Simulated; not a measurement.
Input:

```yaml
crystal:
  periodic: [false, false, false]
  atoms:
    - { symbol: C, position_ang: [-0.459102, -0.157649, 1.122894] }
    - { symbol: C, position_ang: [0.164841, -0.358228, -0.197541] }
    - { symbol: O, position_ang: [1.221435, -1.214924, -0.415973] }
    - { symbol: C, position_ang: [0.166685, 0.936819, -0.986523] }
    - { symbol: Cl, position_ang: [-1.519065, 1.37676, -1.61547] }
    - { symbol: H, position_ang: [-1.517508, 0.145395, 1.070465] }
    - { symbol: H, position_ang: [-0.23281, -0.891802, 1.91309] }
    - { symbol: H, position_ang: [1.23876, -1.828571, 0.424922] }
    - { symbol: H, position_ang: [0.153536, 1.017998, 0.537517] }
    - { symbol: H, position_ang: [0.866227, 0.9231, -1.850283] }
basis:
  gaussian: { orbitals: STO-3G }
hamiltonian:
  xc: pbe
  dispersion: d4
phonons: {}
```

Launched with:

```bash
$ dft run input.yaml --threads 1 --pin off --max-ram 2048MiB --backend cpu --events-out ev --progress --plain --runs-dir out
```

Hardware: 1 thread of Intel(R) Xeon(R) Platinum 8259CL CPU @ 2.50GHz (Skylake/Cascade Lake), on a shared host.

**Question.** Roughly how long does this run take, and how much memory?

**Answer.** 2.3 min, with a peak of 0.11 GiB, for 0 ionic steps.
